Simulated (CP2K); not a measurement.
**SiNH4F (SMILES N[SiH2]F): PBE0/TZV2P-MOLOPT-PBE0-GTH (core potential)**

What is the energy change on altering one bond length of SiNH4F at PBE0/TZV2P-MOLOPT-PBE0-GTH (core potential)? 

Program for the calculation: CP2K 2026.2.

## 1. The system as given

SiNH4F has 7 atoms, charge 0, and is taken as a singlet. As SMILES, `N[SiH2]F`. The shape is that of a PBE0-D4/def2-TZVP optimisation. This is one conformer, not always the lowest.

Bond lengths: N1–Si2 1.696 Å, Si2–F3 1.605 Å, N1–H4 1.006 Å, N1–H5 1.006 Å, Si2–H6 1.479 Å, Si2–H7 1.479 Å. Angles: N1–Si2–F3 114.6°, N1–Si2–H6 108.3°, N1–Si2–H7 108.3°, F3–Si2–H6 105.8°, F3–Si2–H7 105.8°, Si2–N1–H4 122.0°, Si2–N1–H5 122.0°, H6–Si2–H7 114.0°, H4–N1–H5 111.8°.

## 2. The energy at PBE0/TZV2P-MOLOPT-PBE0-GTH (core potential)

File run.inp:

```
&force_eval
   method Quickstep
   &dft
      basis_set_file_name BASIS_MOLOPT_UZH
      basis_set_file_name BASIS_ADMM_UZH
      potential_file_name POTENTIAL_UZH
      charge 0
      multiplicity 1
      &qs
         method GPW
         eps_default 1.0E-10
      &end qs
      &mgrid
         cutoff 400
         rel_cutoff 50
         ngrids 4
      &end mgrid
      &poisson
         periodic NONE
         poisson_solver MULTIPOLE
      &end poisson
      &scf
         scf_guess ATOMIC
         eps_scf 1.0E-06
         max_scf 50
         &ot ON
            minimizer DIIS
            preconditioner FULL_ALL
         &end ot
         &outer_scf
            eps_scf 1.0E-06
            max_scf 8
         &end outer_scf
      &end scf
      &xc
         &xc_functional
            &pbe
               scale_x 0.75
               scale_c 1.0
            &end pbe
         &end xc_functional
         &hf
            fraction 0.25
            &screening
               eps_schwarz 1.0E-09
               screen_on_initial_p F
            &end screening
            &interaction_potential
               potential_type COULOMB
            &end interaction_potential
            &memory
               max_memory 1050
            &end memory
         &end hf
      &end xc
      &auxiliary_density_matrix_method
         admm_type ADMMS
         exch_correction_func PBEX
      &end auxiliary_density_matrix_method
      &print
         &moments
            periodic F
            reference COM
            max_moment 1
         &end moments
         &mo_cubes
            nlumo 5
            nhomo -1
            write_cube F
         &end mo_cubes
         &hirshfeld OFF
         &end hirshfeld
      &end print
   &end dft
   &subsys
      &cell
         abc [angstrom] 10.5 9.3 10.2
         periodic NONE
      &end cell
      &coord
         UNIT bohr
         N     -1.4390264     0.6406172    -1.1814568
         Si     1.0036335    -0.2186413     0.7056237
         F      0.9733979    -3.1254180     1.5680947
         H     -1.4864586     0.1986102    -3.0303648
         H     -3.1788973     0.9703744    -0.4883052
         H      0.8615261     1.2778328     3.0626791
         H      3.3814759     0.1285014    -0.7224423
      &end coord
      &topology
         &center_coordinates
         &end center_coordinates
      &end topology
      &kind N
         basis_set ORB TZV2P-MOLOPT-PBE0-GTH-q5
         basis_set AUX_FIT admm-tzp-q5
         potential GTH-PBE0-q5
      &end kind
      &kind Si
         basis_set ORB TZV2P-MOLOPT-PBE0-GTH-q4
         basis_set AUX_FIT admm-tzp-q4
         potential GTH-PBE0-q4
      &end kind
      &kind F
         basis_set ORB TZV2P-MOLOPT-PBE0-GTH-q7
         basis_set AUX_FIT admm-tzp-q7
         potential GTH-PBE0-q7
      &end kind
      &kind H
         basis_set ORB TZV2P-MOLOPT-PBE0-GTH-q1
         basis_set AUX_FIT admm-tzp-q1
         potential GTH-PBE0-q1
      &end kind
   &end subsys
&end force_eval

&global
   project_name run
   run_type ENERGY
   print_level MEDIUM
&end global
```

The run is started by

```
OMP_NUM_THREADS=1 cp2k.psmp -i run.inp -o run.out
```

What it wrote:

```text
CP2K| version string:                                       CP2K version 2026.2
[...]
 GLOBAL| Method name                                                        CP2K
[...]
 GLOBAL| Run type                                                         ENERGY
[...]
 DFT| Spin restricted Kohn-Sham (RKS) calculation                            RKS
 DFT| Multiplicity                                                             1
[...]
 DFT| Charge                                                                   0
[...]
 FUNCTIONAL| PBE:
 QS| Method:                                                                 GPW
[...]
 QS| Density cutoff [a.u.]:                                                200.0
[...]
 QS| Relative density cutoff [a.u.]:                                        25.0
[...]
                             - Atoms:                                          7
[...]
                             - Spherical basis functions:                    143
[...]
 Number of electrons:                                                         20
[...]
     1 OT DIIS     0.15E+00    4.0     0.16520644       -38.2235211692 -3.82E+01
[...]
    25 OT DIIS     0.15E+00    2.7     0.00000069       -40.5359187877 -1.39E-10
  *** SCF run converged in    25 steps ***
[...]
  Overlap energy of the core charge distribution:               0.00000028425929
  Self energy of the core charge distribution:               -106.17069567800533
  Core Hamiltonian energy:                                     29.84198316460044
  Hartree energy:                                              45.68308147679343
  Exchange-correlation energy:                                 -7.59630960782145
  Hartree-Fock Exchange energy:                                -2.29397842755372
  Total energy:                                               -40.53591878772735
[...]
                     Mulliken Population Analysis
 #  Atom  Element  Kind  Atomic population                           Net charge
       1     N        1          5.344673                             -0.344673
       2     Si       2          3.307558                              0.692442
       3     F        3          7.394543                             -0.394543
       4     H        4          0.902427                              0.097573
       5     H        4          0.902411                              0.097589
       6     H        4          1.074245                             -0.074245
       7     H        4          1.074142                             -0.074142
 # Total charge                             20.000000                 -0.000000
[...]
  Dipole moment [Debye]
    X= -0.1174222E+01 Y=  0.1101915E+01 Z= -0.1120484E+01  Total=      1.9617587
[...]
 WARNING : did not converge in ot_eigensolver
 number of iterations          299  exceeded maximum
 current gradient / target gradient   9.5141091163685593E-004  /    1.0000000000000001E-005
[...]
 HOMO - LUMO gap [eV] :    8.696879
 ENERGY| Total FORCE_EVAL ( QS ) energy [hartree]            -40.535918787727354
[...]
```

Run time: 72 s. Hardware: 1 thread of Arm Neoverse V1, shared host; peak memory 0.93 GiB.

## 3. The distorted shape, same level

File gas.inp:

```
&GLOBAL
   PROJECT_NAME gas
   RUN_TYPE ENERGY
   PRINT_LEVEL MEDIUM
&END GLOBAL

&FORCE_EVAL
   METHOD QUICKSTEP
   &DFT
      BASIS_SET_FILE_NAME BASIS_MOLOPT_UZH
      BASIS_SET_FILE_NAME BASIS_ADMM_UZH
      POTENTIAL_FILE_NAME POTENTIAL_UZH
      # Quickstep
      &QS
         METHOD GPW
         EPS_DEFAULT 1.0E-10
      &END QS
      # real-space grids
      &MGRID
         CUTOFF 400
         REL_CUTOFF 50
         NGRIDS 4
      &END MGRID
      # isolated system
      &POISSON
         PERIODIC NONE
         POISSON_SOLVER MULTIPOLE
      &END POISSON
      # self-consistent field
      &SCF
         SCF_GUESS ATOMIC
         EPS_SCF 1.0E-06
         MAX_SCF 100
         ADDED_MOS 5
         &DIAGONALIZATION
            ALGORITHM STANDARD
         &END DIAGONALIZATION
         &MIXING
            METHOD DIRECT_P_MIXING
            ALPHA 0.4
         &END MIXING
      &END SCF
      # exchange and correlation
      &XC
         &XC_FUNCTIONAL
            &PBE
               SCALE_X 0.75
               SCALE_C 1.0
            &END PBE
         &END XC_FUNCTIONAL
         &HF
            FRACTION 0.25
            &SCREENING
               EPS_SCHWARZ 1.0E-09
            &END SCREENING
            &MEMORY
               MAX_MEMORY 1050
            &END MEMORY
         &END HF
      &END XC
      &AUXILIARY_DENSITY_MATRIX_METHOD
         ADMM_TYPE ADMMS
         EXCH_CORRECTION_FUNC PBEX
      &END AUXILIARY_DENSITY_MATRIX_METHOD
      &PRINT
         &MOMENTS
            PERIODIC F
            REFERENCE COM
            MAX_MOMENT 1
         &END MOMENTS
         &MO ON
            ENERGIES T
            OCCUPATION_NUMBERS T
            NDIGITS 6
            &EACH
               QS_SCF 0
            &END EACH
            ADD_LAST NUMERIC
         &END MO
         &HIRSHFELD OFF
         &END HIRSHFELD
      &END PRINT
   &END DFT
   &SUBSYS
      # box in angstrom
      &CELL
         ABC 10.7 9.3 10.2
         PERIODIC NONE
      &END CELL
      &COORD
         N      4.672997     5.477850     4.466250
         Si     5.965597     5.023150     5.464850
         F      5.949597     3.484950     5.921250
         H      4.647897     5.243950     3.487850
         H      3.476102     5.704697     4.943084
         H      5.890398     5.815050     6.712150
         H      7.223898     5.206850     4.709150
      &END COORD
      &KIND N
         BASIS_SET ORB TZV2P-MOLOPT-PBE0-GTH-q5
         BASIS_SET AUX_FIT admm-tzp-q5
         POTENTIAL GTH-PBE0-q5
      &END KIND
      &KIND Si
         BASIS_SET ORB TZV2P-MOLOPT-PBE0-GTH-q4
         BASIS_SET AUX_FIT admm-tzp-q4
         POTENTIAL GTH-PBE0-q4
      &END KIND
      &KIND F
         BASIS_SET ORB TZV2P-MOLOPT-PBE0-GTH-q7
         BASIS_SET AUX_FIT admm-tzp-q7
         POTENTIAL GTH-PBE0-q7
      &END KIND
      &KIND H
         BASIS_SET ORB TZV2P-MOLOPT-PBE0-GTH-q1
         BASIS_SET AUX_FIT admm-tzp-q1
         POTENTIAL GTH-PBE0-q1
      &END KIND
   &END SUBSYS
&END FORCE_EVAL
```

The run is started by

```
OMP_NUM_THREADS=1 cp2k.psmp -i gas.inp -o gas.out
```

What it wrote, shortened:

```text
CP2K| version string:                                       CP2K version 2026.2
[...]
 GLOBAL| Method name                                                        CP2K
[...]
 GLOBAL| Run type                                                         ENERGY
[...]
 DFT| Spin restricted Kohn-Sham (RKS) calculation                            RKS
 DFT| Multiplicity                                                             1
[...]
 DFT| Charge                                                                   0
[...]
 FUNCTIONAL| PBE:
 QS| Method:                                                                 GPW
[...]
 QS| Density cutoff [a.u.]:                                                200.0
[...]
 QS| Relative density cutoff [a.u.]:                                        25.0
[...]
                             - Atoms:                                          7
[...]
                             - Spherical basis functions:                    143
[...]
 Number of electrons:                                                         20
[...]
     1 P_Mix/Diag. 0.40E+00    3.9     1.31376836       -38.1430484091 -3.81E+01
[...]
    15 DIIS/Diag.  0.12E-05    2.6     0.00000059       -40.4921944647 -1.54E-12
  *** SCF run converged in    15 steps ***
[...]
  Overlap energy of the core charge distribution:               0.00000016563352
  Self energy of the core charge distribution:               -106.17069567800533
  Core Hamiltonian energy:                                     29.55253626983070
  Hartree energy:                                              45.91216095862916
  Exchange-correlation energy:                                 -7.52088223982936
  Hartree-Fock Exchange energy:                                -2.26531394098926
  Total energy:                                               -40.49219446473058
[...]
                     Mulliken Population Analysis
 #  Atom  Element  Kind  Atomic population                           Net charge
       1     N        1          5.459933                             -0.459933
       2     Si       2          3.309889                              0.690111
       3     F        3          7.394435                             -0.394435
[...]
  Dipole moment [Debye]
    X= -0.1345607E+01 Y=  0.1148999E+01 Z= -0.1051650E+01  Total=      2.0583551
 ENERGY| Total FORCE_EVAL ( QS ) energy [hartree]            -40.492194464730581
[...]
```

Run time: 42 s. Hardware: 1 thread of Arm Neoverse V1, shared host; peak memory 0.97 GiB.

## 4. What came out

At PBE0/TZV2P-MOLOPT-PBE0-GTH (core potential):

| quantity | value |
| --- | --- |
| first shape: total energy | -40.53592 Eh |
| first shape: dipole moment | 1.96 D |
| first shape: HOMO energy | -8.13 eV |
| first shape: LUMO energy | 0.56 eV |
| first shape: HOMO–LUMO gap | 8.70 eV |
| distorted shape: total energy | -40.49219 Eh |
| distorted shape: dipole moment | 2.06 D |
| distorted shape: HOMO energy | -7.99 eV |
| distorted shape: LUMO energy | -0.38 eV |
| distorted shape: HOMO–LUMO gap | 7.61 eV |
| energy change with the N1–H5 bond stretched from 1.006 to 1.308 Å | 1.190 eV |

**Reading.** With the N1–H5 bond stretched from 1.006 to 1.308 Å the energy rises by 1.19 eV (27 kcal/mol).
